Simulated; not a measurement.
# Pd₃Ru: from a trial structure to a relaxed crystal

Computed with DFT PBE, scalar-relativistic, plane waves, PAW. Cutoff 420 eV, Γ-centred k mesh, Gaussian smearing, no spin polarisation in the final step.

Pd₃Ru was placed on the BiF3 (D0_3) structure type (Fm-3m, No. 225), with Ru in place of Bi, Pd in place of F, at a guessed volume.

```
CELL_PARAMETERS angstrom
0.00000 3.16895 3.16895
3.16895 0.00000 3.16895
3.16895 3.16895 0.00000
ATOMIC_POSITIONS crystal
Ru 0.00000 0.00000 0.00000
Pd 0.50000 0.50000 0.50000
Pd 0.25000 0.25000 0.25000
Pd 0.75000 0.75000 0.75000
```

Cell and atoms relax at zero pressure; the relaxation can't lower the symmetry of the start. After a coarse first stage the cell is made exact in the group found at 0.06 Å.

Formation energies are uncorrected and refer to the elements' standard structures at the same level.

**Question.** Which crystal results?

**Answer.** It keeps Fm-3m (No. 225). The result has the BiF3 (D0_3) structure. Conventional cell: a = 6.231 Å. Ru is coordinated by 8 Pd at 2.70 Å and 6 Pd at 3.12 Å; Pd on Wyckoff site b (1 atom of the primitive cell) has 8 Pd at 2.70 Å and 6 Ru at 3.12 Å; around Pd on Wyckoff site c (2 atoms of the primitive cell) lie 4 Pd at 2.70 Å, 4 Ru at 2.70 Å and 6 Pd at 3.12 Å.

Space group Fm-3m (No. 225). a = 6.231 Å, b = 6.231 Å, c = 6.231 Å, α = 90.00°, β = 90.00°, γ = 90.00°
| atom | site | symmetry | x | y | z |
| --- | --- | --- | --- | --- | --- |
| Ru | 4a | m-3m | 0.0000 | 0.0000 | 0.0000 |
| Pd | 4b | m-3m | 0.5000 | 0.0000 | 0.0000 |
| Pd | 8c | -43m | 0.2500 | 0.7500 | 0.7500 |

**Question.** What are its volume, energy, density and gap?

**Answer.** The volume per atom is 15.12 Å³. The density is 11.54 g/cm³. The energy over the elements is 0.34 eV/atom and the gap on the 14×14×14 mesh is 0 eV (a metal).

The final run used a 14×14×14 mesh on its 4-atom cell and 0.10 eV smearing. The k mesh leaves about 4 meV/atom of noise in metals. A structure relaxed within its symmetry needn't be a true minimum.

Cost: 3 runs of about 1.1 core-minutes in all, on Arm Neoverse V2 (shared hosts).